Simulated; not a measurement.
C3H7NO can be A, `C=NC(C)O`, or B, `CC(N)C=O`.

Calculated with an electronic-structure code (gas phase, PBE0-D4/def2-TZVP geometries, no zero-point term in ΔE). CCSD(T)/CBS adds triple-zeta CCSD(T) − MP2 to the extrapolated MP2 energy (def2 sets, frozen cores). DFT in def2-TZVPP. B3LYP here is the variant with VWN-RPA as its local correlation; programs differ in this. One conformer a species, not always the lowest.

A:

Z-matrix (Å, degrees):
```
C
N 1 1.447
O 1 1.403 2 108.6
C 1 1.516 2 109.1 3 -122.5
H 1 1.100 2 111.6 3 115.6
C 2 1.257 1 118.2 3 -126.1
H 3 0.964 1 106.8 2 -46.6
H 4 1.091 1 109.4 2 175.3
H 4 1.093 1 110.0 2 55.5
H 4 1.092 1 111.0 2 -64.3
H 6 1.090 2 119.5 1 -179.6
H 6 1.098 2 123.2 1 0.5
```

B:

Z-matrix (Å, degrees):
```
C
C 1 1.522
H 1 1.093 2 110.6
H 1 1.091 2 110.9 3 -121.0
H 1 1.093 2 110.0 3 119.3
N 2 1.450 1 109.7 3 -57.8
C 2 1.513 1 107.4 3 59.8
H 2 1.099 1 109.2 3 175.8
H 6 1.012 2 111.6 1 -166.8
H 6 1.011 2 111.0 1 -46.6
O 7 1.199 2 124.6 1 101.3
H 7 1.113 2 113.5 1 -77.8
```

Q: Which is lower in electronic energy at CCSD(T)/CBS, and by how much? (Best estimate.)

A: Computed: B, by 33.3 kJ/mol.

Q: Give E(B) − E(A) in kJ/mol with PBE0-D4, MP2/def2-TZVPP, r2SCAN-D4, B3LYP-D4, B3LYP, B2PLYP, PBE-D4. (Estimate.)

A: Computed: PBE0-D4 -38.3, MP2/def2-TZVPP -36.8, r2SCAN-D4 -36.0, B3LYP-D4 -34.8, B3LYP -34.5, B2PLYP -35.8, PBE-D4 -36.5. None reverses the order clearly.

Largest T1 diagnostic: 0.013.

Wall-clock times of runs on species here (12 atoms): PBE-D4/def2-TZVPP single point (2 runs), 1.6 to 1.9 s each; r2SCAN-D4/def2-TZVPP single point (2 runs), 2.7 to 3.5 s each; PBE0-D4/def2-TZVP relaxation (2 runs), 21 to 28 s each; CCSD(T)/def2-TZVPP single point (2 runs), 50 s to 2.4 min each. They ran on 4 threads of Arm Neoverse V2 or Intel Xeon 6975P-C. The hosts were shared with other jobs. The program was a development build.
